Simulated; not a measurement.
# C5H8O: molecular dynamics, part 2 of 2

Purpose: to follow the molecule's vibrations and see whether its bonds hold. The start is relaxed first. Runs: 291 steps of 0.5 fs under a Langevin thermostat at 300 K; 400 steps of 0.5 fs under a Nosé-Hoover thermostat at 1000 K. SMILES of the start: C#CC(C)OC.

RKS PBE-D4/STO-3G.

### Step 8. Run 2

400 steps of 0.5 fs under a Nosé-Hoover thermostat at 1000 K, starting from the last frame of an earlier run, with new velocities.

Input file input.yaml:

```yaml
crystal:
  periodic: [false, false, false]
  atoms:
    - { symbol: C, position_ang: [-2.402389, -0.406084, 0.811392] }
    - { symbol: C, position_ang: [-1.370713, -0.054052, 0.253564] }
    - { symbol: C, position_ang: [-0.111564, 0.155607, -0.522498] }
    - { symbol: C, position_ang: [-0.120864, 1.295249, -1.645872] }
    - { symbol: O, position_ang: [1.091303, 0.555842, 0.395506] }
    - { symbol: C, position_ang: [1.150257, -0.486843, 1.478113] }
    - { symbol: H, position_ang: [-3.315098, -0.699601, 1.377035] }
    - { symbol: H, position_ang: [0.164757, -0.84912, -0.990016] }
    - { symbol: H, position_ang: [-0.784322, 0.931941, -2.455559] }
    - { symbol: H, position_ang: [-0.529279, 2.228802, -1.268098] }
    - { symbol: H, position_ang: [0.884643, 1.497629, -2.01191] }
    - { symbol: H, position_ang: [2.050125, -0.166868, 2.119272] }
    - { symbol: H, position_ang: [0.184681, -0.343467, 2.096984] }
    - { symbol: H, position_ang: [1.193951, -1.543576, 1.085873] }
basis:
  gaussian: { orbitals: STO-3G }
hamiltonian:
  xc: pbe
  dispersion: d4
md:
  timestep: 0.5
  n_steps: 400
  ensemble: nvt_nose_hoover
  temperature: 1000.0
  initial_velocities: maxwell_boltzmann
  seed: 161213
  nose_hoover: { tau: 100.0, chain_length: 3 }
```

Command:

```console
dft run input.yaml --threads 1 --pin off --max-ram 2048MiB --backend cpu --events-out ev --progress --plain --runs-dir out
```

What it wrote, cut to the lines that bear on the results:

```text
Warning: RAYON_NUM_THREADS=1 ignored (pool sized by the plan → 1); use --threads N
[...]
Functional definition: PBE
[...]
584 factors; integrals over basis functions are off by at most 1.2e-5 eV
[...]
mean field -7257.73073599 eV, -266.7166850812 hartree, gradient 1.7e-5 eV, S^2 0.000000; 0 other end points of the search recorded, 0 dependent functions left out
[...]
reference -7257.73076491 eV, -266.7166861439 hartree; 23, 23 occupied and 15, 15 virtual orbitals, 584 factors
md step     0: t =     0.00 fs  T =  1000.0 K  F+E_penalty+E_count = -7257.99161065 eV  E_kin = 1.551120 eV  conserved = -7256.44049066 eV  (25 SCF iters)
[...]
md step    18: t =     9.00 fs  T =   711.8 K  F+E_penalty+E_count = -7257.53601871 eV  E_kin = 1.104097 eV  conserved = -7256.43433196 eV  (29 SCF iters, 3 dispersion substeps)
[...]
md step    36: t =    18.00 fs  T =   580.9 K  F+E_penalty+E_count = -7257.32062793 eV  E_kin = 0.901045 eV  conserved = -7256.43029522 eV  (27 SCF iters, 3 dispersion substeps)
[...]
md step    54: t =    27.00 fs  T =   687.6 K  F+E_penalty+E_count = -7257.47981323 eV  E_kin = 1.066554 eV  conserved = -7256.43819751 eV  (29 SCF iters, 3 dispersion substeps)
[...]
md step    70: t =    35.00 fs  T =   607.3 K  F+E_penalty+E_count = -7257.32888024 eV  E_kin = 0.941920 eV  conserved = -7256.43128525 eV  (28 SCF iters, 3 dispersion substeps)
md step    71: t =    35.50 fs  T =   671.9 K  F+E_penalty+E_count = -7257.43068767 eV  E_kin = 1.042162 eV  conserved = -7256.43406904 eV  (26 SCF iters, 3 dispersion substeps)
```

### Step 9. The output, continued: dynamics from the last frame of an earlier run

The log, continued, cut to the lines that bear on the results:

```text
md step    72: t =    36.00 fs  T =   729.9 K  F+E_penalty+E_count = -7257.52167374 eV  E_kin = 1.132095 eV  conserved = -7256.43647846 eV  (29 SCF iters, 3 dispersion substeps)
[...]
md step    95: t =    47.50 fs  T =   691.4 K  F+E_penalty+E_count = -7257.42608847 eV  E_kin = 1.072387 eV  conserved = -7256.43595165 eV  (30 SCF iters, 3 dispersion substeps)
[...]
md step   118: t =    59.00 fs  T =   681.6 K  F+E_penalty+E_count = -7257.36818968 eV  E_kin = 1.057166 eV  conserved = -7256.43578379 eV  (30 SCF iters, 3 dispersion substeps)
[...]
md step   141: t =    70.50 fs  T =   366.9 K  F+E_penalty+E_count = -7256.81478730 eV  E_kin = 0.569141 eV  conserved = -7256.42478971 eV  (30 SCF iters, 3 dispersion substeps)
[...]
md step   164: t =    82.00 fs  T =   505.7 K  F+E_penalty+E_count = -7256.96188582 eV  E_kin = 0.784339 eV  conserved = -7256.42834336 eV  (30 SCF iters, 3 dispersion substeps)
md step   165: t =    82.50 fs  T =   642.0 K  F+E_penalty+E_count = -7257.17824738 eV  E_kin = 0.995781 eV  conserved = -7256.43603572 eV  (29 SCF iters, 3 dispersion substeps)
```

### Step 10. More of the same log: dynamics from the last frame of an earlier run

The log, continued, cut to the lines that bear on the results:

```text
md step   166: t =    83.00 fs  T =   759.3 K  F+E_penalty+E_count = -7257.36150387 eV  E_kin = 1.177731 eV  conserved = -7256.44074718 eV  (30 SCF iters, 3 dispersion substeps)
[...]
md step   184: t =    92.00 fs  T =   604.3 K  F+E_penalty+E_count = -7257.04307195 eV  E_kin = 0.937326 eV  conserved = -7256.42462121 eV  (27 SCF iters, 3 dispersion substeps)
[...]
md step   202: t =   101.00 fs  T =   788.2 K  F+E_penalty+E_count = -7257.27125311 eV  E_kin = 1.222540 eV  conserved = -7256.43554488 eV  (30 SCF iters, 3 dispersion substeps)
[...]
md step   220: t =   110.00 fs  T =  1023.6 K  F+E_penalty+E_count = -7257.56880818 eV  E_kin = 1.587700 eV  conserved = -7256.43979361 eV  (29 SCF iters, 3 dispersion substeps)
[...]
Atom 4 at     0.675585     0.518111     0.826592 Å, force     0.663409     0.582650     1.330072 eV/Å
Atom 5 at     1.912081    -0.319048     0.900670 Å, force    -0.390397     0.995772    -0.855129 eV/Å
Atom 6 at    -3.828630     0.023188     0.890089 Å, force    -1.181915     0.058679     0.370284 eV/Å
Atom 7 at     0.205638    -1.109243    -0.548899 Å, force    -0.693333     0.616109     0.233559 eV/Å
Atom 8 at     0.641583     0.387712    -2.375517 Å, force    -1.869639     1.609479     2.355753 eV/Å
Atom 9 at    -0.987801     1.329095    -1.799965 Å, force     2.099560    -0.289061     0.206066 eV/Å
Atom 10 at     0.820109     1.966299    -1.281537 Å, force    -2.440533    -3.010300     0.349579 eV/Å
Atom 11 at     2.417983    -0.051975     1.857547 Å, force     0.178026     0.063544    -0.261317 eV/Å
Atom 12 at     1.406629    -1.280848     1.005059 Å, force     1.266046    -1.680992    -0.135271 eV/Å
Atom 13 at     2.635854    -0.194738    -0.026248 Å, force    -1.216227    -0.495675     1.582197 eV/Å
Dipole moment:     0.140078    -0.186162    -0.126939 e Å
```

Wall time 18 min (1 thread of Arm Neoverse V1, shared host); peak memory 0.25 GiB.

### Step 11. The trajectory

The trajectory, every 29 steps (energies from step 0):

| time (fs) | T (K) | potential energy change (meV/atom) | conserved energy change (meV/atom) |
| --- | --- | --- | --- |
| 0.0 | 1000 | 0.0 | 0.00 |
| 14.5 | 535 | 52.6 | 0.62 |
| 29.0 | 627 | 44.1 | 0.78 |
| 43.5 | 648 | 44.7 | 0.72 |
| 58.0 | 719 | 39.9 | 0.23 |
| 72.5 | 846 | 30.4 | -0.06 |
| 87.0 | 478 | 78.8 | 0.95 |
| 101.5 | 678 | 64.5 | 0.88 |
| 116.0 | 789 | 60.4 | 0.66 |
| 130.5 | 931 | 52.3 | 0.46 |
| 145.0 | 862 | 66.5 | 0.32 |
| 159.5 | 448 | 118.8 | 1.21 |
| 174.0 | 725 | 93.3 | 1.25 |
| 188.5 | 881 | 79.9 | 0.89 |
| 200.0 | 685 | 105.2 | 1.24 |

time (fs), T (K) and a bar:
```
      0.0       1000 #############################
      8.5        626 ########
     17.5        620 ########
     26.0        618 ########
     35.0        607 #######
     43.5        648 ##########
     52.0        769 ################
     61.0        594 #######
     69.5        606 #######
     78.5        962 ###########################
     87.0        478 
     95.5        664 ##########
    104.5        880 #######################
    113.0        591 ######
    121.5       1013 ##############################
    130.5        931 #########################
    139.0        598 #######
    148.0        548 ####
    156.5        838 ####################
    165.0       1004 #############################
    174.0        725 ##############
    182.5        917 #########################
    191.5        679 ###########
    200.0        685 ############
```

Maxima of the velocity power spectrum (cm⁻¹, relative height; resolution about 330 cm⁻¹): 380 (31), 1130 (60), 1500 (53), 3210 (100).

### Step 12. Snapshots as a file

Positions (Å) and forces (eV/Å):

```xyz
14
time_fs=28.5 T=603 dE=0.6546
C    -2.420   -0.280    0.741   -2.255   -0.120    1.014
C    -1.333   -0.124    0.223   -1.569   -0.282    0.544
C    -0.077    0.108   -0.439    2.769    2.512   -0.902
C    -0.145    1.184   -1.584    1.450   -2.907    1.066
O     0.992    0.680    0.500   -0.752   -1.242   -0.772
C     1.234   -0.528    1.345   -0.357    3.545    1.651
H    -3.454   -0.375    1.210    1.839    0.098   -0.763
H     0.337   -0.811   -0.886   -0.016   -0.824   -0.284
H    -1.031    1.081   -2.067   -3.960   -1.218   -2.556
H    -0.272    2.143   -1.232    0.886    3.461    1.661
H     0.635    1.010   -2.306    1.068    0.395   -0.399
H     1.946   -0.116    2.111   -0.486   -0.796    0.174
H     0.224   -0.800    1.720    0.361   -0.631    0.815
H     1.678   -1.324    0.811    1.023   -1.992   -1.248
14
time_fs=57.0 T=612 dE=0.7237
C    -2.488   -0.139    0.694   -1.641   -0.579    0.740
C    -1.415   -0.151    0.100   -1.709   -0.125    1.382
C    -0.072    0.064   -0.442    1.940    1.181   -1.554
C    -0.216    1.205   -1.626    1.978   -0.212   -1.704
O     0.870    0.593    0.629    0.331   -0.259   -0.711
C     1.520   -0.502    1.376    0.606   -0.419    2.842
H    -3.514   -0.265    1.226    2.331    0.363   -1.237
H     0.312   -0.858   -0.977    0.015    0.124    0.494
H    -1.245    1.013   -1.977   -0.266    0.868   -0.097
H     0.004    2.292   -1.310   -0.764   -1.624    0.033
H     0.460    1.040   -2.619   -1.243   -0.055    2.848
H     2.005   -0.034    2.334   -0.442   -0.099   -1.883
H     0.809   -1.199    1.882   -0.580   -0.143   -0.501
H     2.319   -1.193    0.944   -0.556    0.978   -0.651
14
time_fs=85.5 T=464 dE=1.1183
C    -2.599   -0.103    0.638   -0.573    0.191    0.563
C    -1.457   -0.183    0.170   -2.041    0.076    0.683
C    -0.067   -0.056   -0.394   -0.431    2.147   -1.373
C    -0.068    1.167   -1.516    0.630   -0.446   -0.434
O     0.765    0.629    0.637    1.106   -0.965   -0.350
C     1.601   -0.419    1.200    2.375   -0.866    2.282
H    -3.649    0.011    1.144    2.556   -0.392   -1.295
H     0.257   -1.072   -0.824    0.273    1.071    0.420
H    -1.109    1.045   -1.965    1.335    0.556   -0.517
H    -0.043    2.216   -0.934    0.229   -2.559   -1.376
H     0.885    1.020   -2.304   -3.094    0.648    2.293
H     2.132    0.050    2.137   -0.770   -0.749   -1.615
H     0.949   -1.239    1.581    0.023   -0.270    0.237
H     2.449   -0.977    0.572   -1.618    1.557    0.483
14
time_fs=114.5 T=857 dE=0.7220
C    -2.701   -0.129    0.620    0.231   -0.487   -0.411
C    -1.545   -0.134    0.167   -2.959    1.000    1.377
C    -0.152    0.054   -0.315    1.231    1.602   -0.056
C    -0.010    1.103   -1.538    0.299   -0.954   -0.963
O     0.798    0.643    0.748   -0.255   -0.614   -1.059
C     1.752   -0.481    1.117   -1.550    3.558   -0.350
H    -3.789   -0.261    0.954    2.063    0.277   -0.550
H     0.095   -0.996   -0.618    0.941    0.274   -0.476
H    -0.565    0.674   -2.365   -1.056   -0.281   -0.679
H    -0.367    2.152   -1.433    0.000   -0.472    0.856
H     1.009    1.142   -2.007   -0.030   -0.077    1.156
H     2.373    0.033    1.838    0.991   -0.056    0.966
H     1.063   -1.137    1.554   -0.723   -2.904    1.423
H     2.322   -0.847    0.287    0.818   -0.867   -1.234
14
time_fs=143.0 T=580 dE=1.3702
C    -2.647   -0.216    0.517    0.354    0.865    0.269
C    -1.512    0.166    0.197   -6.259   -1.362    2.135
C    -0.202    0.090   -0.271    3.920    2.277   -0.747
C    -0.069    1.034   -1.604   -3.945   -4.142    2.013
O     0.734    0.556    0.870    0.903   -0.338   -1.142
C     1.851   -0.473    1.052   -4.064   -1.883    1.773
H    -3.683   -0.404    0.906    1.211    0.282   -0.545
H    -0.061   -0.980   -0.500    0.808   -0.452   -0.573
H    -0.183    0.321   -2.378   -0.074   -1.014   -1.866
H    -0.798    1.791   -1.759   -1.648    0.981    0.523
H     0.803    1.478   -1.683    6.263    2.639   -0.256
H     2.589   -0.032    1.722    0.821    0.608    0.068
H     1.294   -1.302    1.733    1.686    1.126   -1.629
H     2.278   -0.974    0.150    0.025    0.412   -0.023
14
time_fs=171.5 T=773 dE=1.2140
C    -2.808   -0.133    0.553    4.950    0.573   -1.349
C    -1.586    0.007    0.232   -6.608   -0.314    1.889
C    -0.207    0.063   -0.207    2.544    1.192   -1.532
C     0.069    1.022   -1.575   -0.126   -2.925    0.236
O     0.759    0.612    0.854    0.713   -0.756   -0.473
C     1.850   -0.407    0.939   -1.865   -4.202    0.138
H    -3.867   -0.268    0.800    0.294    0.084   -0.006
H     0.070   -0.996   -0.487    0.143    0.381    0.101
H     0.278    0.162   -2.361   -0.028    2.385    1.060
H    -0.915    1.515   -1.852    1.258    0.133    0.212
H     0.994    1.698   -1.354   -1.824   -0.999   -0.628
H     2.638   -0.243    1.632    0.919    1.738    1.976
H     1.388   -1.417    1.332    0.420    1.545   -0.316
H     2.469   -0.842    0.111   -0.792    1.165   -1.310
14
time_fs=200.0 T=685 dE=1.4724
C    -2.816    0.018    0.574    7.318   -0.423   -2.235
C    -1.591   -0.052    0.200   -6.482    0.036    1.967
C    -0.174   -0.077   -0.232    1.736    1.602   -1.411
C     0.077    0.983   -1.455    1.014    0.335   -3.497
O     0.676    0.518    0.827    0.663    0.583    1.330
C     1.912   -0.319    0.901   -0.390    0.996   -0.855
H    -3.829    0.023    0.890   -1.182    0.059    0.370
H     0.206   -1.109   -0.549   -0.693    0.616    0.234
H     0.642    0.388   -2.376   -1.870    1.609    2.356
H    -0.988    1.329   -1.800    2.100   -0.289    0.206
H     0.820    1.966   -1.282   -2.441   -3.010    0.350
H     2.418   -0.052    1.857    0.178    0.064   -0.261
H     1.407   -1.281    1.005    1.266   -1.681   -0.135
H     2.636   -0.195   -0.026   -1.216   -0.496    1.582
```

Reading of run 2. Against a set 1000 K the second half averages 802 K with a spread of 180 K; 74 meV/atom has gone into potential energy, and a thermostat that acts over some 100 fs has not made it up in 200 fs. The conserved energy strays from its start by at most 1.55 meV/atom, 1.9 % of the mean kinetic energy, so a step of 0.5 fs is short enough over this time. No bond forms or breaks.

### Step 13. Results

What follows sums up all 2 parts.

| quantity | value |
| --- | --- |
| relaxation of the start | 7 moves, 0.910 eV lower |
| run 1: length | 291 steps of 0.5 fs |
| run 1: temperature, first and last step | 279 and 328 K |
| run 1: temperature, second half | mean 232 K, from 113 to 338 K |
| run 1: potential energy, second half | +29 meV/atom from this run's first step |
| run 1: bonds formed or broken | 0 |
| run 2: length | 400 steps of 0.5 fs |
| run 2: temperature, first and last step | 1000 and 685 K |
| run 2: temperature, second half | mean 802 K, from 393 to 1249 K |
| run 2: potential energy, second half | +74 meV/atom from this run's first step |
| run 2: largest change of the conserved energy | 1.55 meV/atom |
| run 2: bonds formed or broken | 0 |

**Reading.** Mean temperatures of the second halves: 232 K, 802 K. No bond formed or broke in any run. Averages from a run of 200 fs with 14 atoms are rough. The nuclei move classically, without zero-point motion, which matters most for hydrogen. In so small a basis the energies are only a sketch.
